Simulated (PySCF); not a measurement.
## Functional dependence of a UV spectrum

Oxalyl fluoride, C2F2O2.
Structure used (PBE0-D3(BJ)/def2-SVP), in Å, numbered top down from 1:
```
atom  x, y, z in Å
O1    -1.360   -0.865   -0.660
C2    -0.756   -0.026   -0.096
F3    -1.306    1.022    0.480
C4     0.763    0.016    0.082
O5     1.368    0.847    0.657
F6     1.315   -1.024   -0.507
```

Linear-response calculations in the def2-SVPD basis (PySCF; singlets by full response, triplets Tamm–Dancoff, core orbitals frozen in the response; HF means time-dependent Hartree–Fock). 'Strongest' is the level of largest summed f among the singlets computed (10 roots, of which the last may lack a degenerate partner); it can jump between rows when another state enters that window. S1 is the lowest singlet of each run and needn't be the same state throughout; f(S1) is that of one state. Isolated species at its PBE0-D3(BJ)/def2-SVP geometry (one conformer only).

```tsv
functional	kind	S1 (eV)	f(S1)	strongest (eV)	T1 (eV)	HOMO (eV)	gap (eV)	ionisation energy, ΔSCF (eV)
LDA	LDA	3.78	0.000	7.11	3.30	-8.27	3.52	12.06
PBE	GGA	3.84	0.000	7.12	3.29	-8.04	3.60	11.75
B3LYP	global hybrid, 20% exact exchange	4.22	0.000	7.74	3.65	-9.58	5.86	12.31
PBE0	global hybrid, 25% exact exchange	4.30	0.000	7.92	3.67	-9.83	6.39	12.31
BHandHLYP	global hybrid, 50% exact exchange	4.66	0.000	8.41	4.05	-11.61	9.28	12.77
HF	Hartree–Fock	5.22	0.000	8.98	4.61	-14.39	15.10	not settled
```

S1 runs from 3.78 eV (LDA) to 5.22 eV (HF), a spread of 1.43 eV, while the orbital gap spreads over 11.6 eV. Along PBE (0%), B3LYP (20%), PBE0 (25%), BHandHLYP (50%), HF (100%) S1 rises with the share of exact exchange. −ε(HOMO) comes closest to its own ΔSCF ionisation energy with BHandHLYP (-1.16 eV) and misses most with LDA (-3.79 eV). 'Not settled' means that the ion's SCF failed to converge or may have ended in another state than the lowest.

Wall times with 6 atoms in the input: TDDFT HF/def2-SVPD, 4.5 s; TDDFT LDA/def2-SVPD, 18 s; TDDFT PBE0/def2-SVPD, 19 s; TDDFT BHandHLYP/def2-SVPD, 19 s; TDDFT B3LYP/def2-SVPD, 19 s; TDDFT PBE/def2-SVPD, 27 s. They ran on one thread of Intel Xeon Platinum 8375C. The times give a sense of scale, and aren't a controlled comparison. The hosts were shared with other jobs, which can slow a run.
